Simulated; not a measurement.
LuBrO in space group P4/nmm (No. 129; Lu on 2c, Br on 2c, O on 2b) at seven volumes, r²SCAN+D4 in a plane-wave PAW code, shape and atoms relaxed at each. One row is withheld.

```tsv
V (Å³/atom)	P (GPa)	gap on the k-mesh (eV)
17.975	3.71	4.64
18.568	2.13	4.69
19.160	0.91	4.76
19.753	0.00	4.84
20.345	?	?
20.938	-0.85	5.02
21.531	-0.94	5.03
```

Task: Fit the shown pressures and predict the withheld one.

Result: P = (3/2)B₀(x^(7/2) − x^(5/2))[1 + (3/4)(B′ − 4)(x − 1)] with x = (V₀/V)^(2/3). Least squares on the six rows gives V₀ = 19.797 Å³/atom, B₀ = 21.9 GPa, B′ = 13.18. At V = 20.345, x = 0.9820 and P = -0.50 GPa. The run itself gave -0.58 GPa.

Task: Do the same for the gap.

Result: A parabola in y = ln(V/V₀) gives E_g = 4.85 + (2.4)y + (1)y² eV; at y = 0.0273 that is 4.91 eV. The run gave 4.93 eV.

A phase with this formula and space group has been measured at room temperature (as given in COD 2214421: Acta Crystallographica Section E 63, i156 (2007)). The cell was relaxed with r²SCAN+D4 under the symmetry of its start; its stability against distortions is not shown here. Scalar-relativistic: spin–orbit coupling is off unless named, which matters more the heavier the elements.

Potentials: the later of the program's two PAW sets.
